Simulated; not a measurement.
A nudged elastic band was laid between two geometries of CH₃SSi (6 atoms, charge 0, multiplicity 2).

Level of theory: UKS PBE0-D4/6-31G*.

```yaml
movable_images: 9
climbing_image: yes
spring: 5.0 eV/Å²
optimiser: quadratic models (default)
start_path: through a guess of the saddle point
force_threshold: 0.05 eV/Å
iteration_limit: 38
end_points: relaxed
```

Initial state:

```xyz
6
Properties=species:S:1:pos:R:3
C -0.538 -0.923 -0.144
Si 0.496 0.478 0.224
S -1.460 0.484 -0.669
H -0.738 -1.959 -0.372
H 1.623 0.906 -0.642
H 0.617 1.014 1.602
```

Final state:

```xyz
6
Properties=species:S:1:pos:R:3
C -0.300 -0.430 0.493
Si 0.762 0.939 -0.202
S -1.294 0.732 -0.581
H -0.248 -1.444 0.099
H 1.663 0.593 -1.351
H -0.583 -0.390 1.543
```

Problem. Which bonds break or form, and what moves?

Solution. Bonds broken: Si2–H6. Bonds formed: C1–H6.

Problem. What energy profile does the band end with?

Solution. It converged. The highest image is number 6 of 0 to 10, 1.89 eV above the first end and 2.42 eV above the last; the last end lies 0.54 eV below the first. A vibrational analysis at the climbing image gives one clearly imaginary mode, 871i cm⁻¹: a first-order saddle point.

| image | path coordinate (Å) | energy (eV) | Si2–H6 (Å) | C1–H6 (Å) |
| --- | --- | --- | --- | --- |
| 0 | 0.00 | 0.00 | 1.48 | 2.85 |
| 1 | 0.33 | 0.00 | 1.48 | 2.87 |
| 2 | 0.67 | 0.08 | 1.48 | 2.77 |
| 3 | 1.00 | 0.36 | 1.47 | 2.58 |
| 4 | 1.33 | 0.94 | 1.46 | 2.31 |
| 5 | 1.67 | 1.61 | 1.48 | 2.02 |
| 6 | 2.00 | 1.89 | 1.54 | 1.69 |
| 7 | 2.50 | 1.26 | 1.82 | 1.17 |
| 8 | 3.00 | 0.81 | 2.14 | 1.10 |
| 9 | 3.50 | -0.02 | 2.29 | 1.07 |
| 10 | 4.00 | -0.54 | 2.57 | 1.09 |

Problem. What is the geometry of the highest image?

Solution. 
```xyz
6
Properties=species:S:1:pos:R:3
C -0.401 -0.711 -0.205
Si 0.520 1.110 0.245
S -1.363 0.543 -0.777
H -0.733 -1.614 0.300
H 1.607 0.775 -0.739
H 0.370 -0.103 1.176
```

Problem. What are the harmonic wavenumbers there?

Solution. 871i, 333, 432, 577, 662, 731, 920, 945, 982, 2057, 2165, 3236 cm⁻¹.

The run took 19 min on 1 thread of Arm Neoverse N1, on a shared host, peak memory 0.16 GiB.
